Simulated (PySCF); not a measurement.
## Where does isobutyraldehyde take a proton?

Parent: isobutyraldehyde, `CC(C)C=O` (C4H8O). Optimised structure (Å), atoms numbered from 1:
```
C    -0.3324    1.3605   -0.0314
C     0.1305   -0.0451   -0.4115
C    -0.8506   -1.1143    0.0642
C     1.4891   -0.3012    0.1940
O     2.5008   -0.4945   -0.4223
H    -0.3998    1.4755    1.0629
H    -1.3307    1.5628   -0.4477
H     0.3565    2.1293   -0.4119
H     0.2624   -0.1124   -1.5033
H    -0.5389   -2.1209   -0.2525
H    -1.8546   -0.9257   -0.3445
H    -0.9353   -1.1147    1.1634
H     1.4939   -0.2951    1.3200
```

These are calculated values, ωB97X-D3(BJ)/def2-TZVP in PySCF (grid level 2) at geometries from PBE0-D3(BJ)/def2-SVP. ωB97X-D3(BJ) is ωB97X-V with D3(BJ) in place of VV10. Thermal corrections: PBE0-D3(BJ)/def2-SVP frequencies, unscaled, ideal gas at 298.15 K and 1 bar, quasi-RRHO entropy.

| site | product | PA / kJ/mol | GB / kJ/mol |
| --- | --- | --- | --- |
| O5 (carbonyl oxygen) | `CC(C)C=[OH+]` | 803 | 773 |

PA is −ΔH and GB is −ΔG of B + H⁺ → BH⁺ in the gas phase. Sites whose products fell apart, merged with another or lost in a GFN2-xTB screen aren't listed.

In DMF the product from O5 is solvated 244 kJ/mol more strongly than the parent (electrostatics only).

Measured values (NIST Chemistry WebBook, evaluated or the median of agreeing entries): proton affinity (−ΔH) 797 kJ/mol (computed 803, difference 6); gas-phase basicity (−ΔG) 766 kJ/mol (computed 773, difference 7).

Structures, frequencies and single points took 6.4 min of wall time on 1 thread of Intel Xeon 6975P-C (shared host), launched as `OMP_NUM_THREADS=1 python redox_run.py task.json out`.
